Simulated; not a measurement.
# Smallest direct gap on the k points sampled of CsCl-type CsAu at several levels of theory

No measured value is used here.

| level (code) | value (eV) |
|---|---|
| LDA | 1.56 |
| PBEsol+SOC | [?] |
| r²SCAN+SOC | 1.44 |
| HSE06+SOC | 1.42 |
| r²SCAN0 | 2.40 |

Task: Some entries are withheld; supply them.

Result: 
- PBEsol+SOC, value (eV): 1.15

Computed values are for a static lattice. Spin–orbit coupling is included only where a level's name says +SOC; with heavier elements it mostly lowers gaps and can invert bands.  Values are at the measured cell; r²SCAN0 at the PBEsol cell. Cutoffs and k meshes differ between the levels. The program's density-functional and Hartree–Fock values are scalar-relativistic unless marked +SOC, with PAW data made under PBE.
